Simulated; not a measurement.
Species: sum formula Si₂HCl₄, net charge 0, doublet state. It need not be the lowest isomer of its formula. SMILES: Cl[Si](Cl)[SiH](Cl)Cl
Structure (B3LYP-D3(BJ)/def2-TZVP minimum search):
```
Si
H 1 1.4752
Cl 1 2.0538 2 108.39
Cl 1 2.0538 2 108.39 3 119.85
Si 1 2.3611 2 114.58 3 -120.07
Cl 5 2.0700 1 107.47 2 58.60
Cl 5 2.0700 6 109.02 1 116.18
```
Charge 0, spin multiplicity 2.


Quantity: enthalpy of formation at 298 K (from the atomisation energy, B3LYP-D3(BJ)/def2-TZVP harmonic zero-point and thermal terms from the program, and the atoms' enthalpies of formation in the G2/97 table, which holds older values for B and Si; no spin-orbit terms, and no core term in the frozen-core levels), in kcal/mol. Cores are frozen in the correlated levels unless marked. Open shells are spin-unrestricted. No spin-orbit coupling. Non-relativistic. The coupled-cluster limit lacks core correlation, which all-electron functionals hold. Basis-set limits of correlation are two-point, X^-3; Hartree-Fock from the larger set. The bracket is a focal-point correction in the basis named.

```csv
level,program,enthalpy of formation at 298 K (kcal/mol)
HF/6-31G*,unnamed code,37.2
```

### Question
Predict the RI-MP2/CBS(cc-pV(T+d)Z,cc-pV(Q+d)Z)+[CCSD(T)-MP2]/cc-pV(T+d)Z result.

### Answer
-115.7 kcal/mol
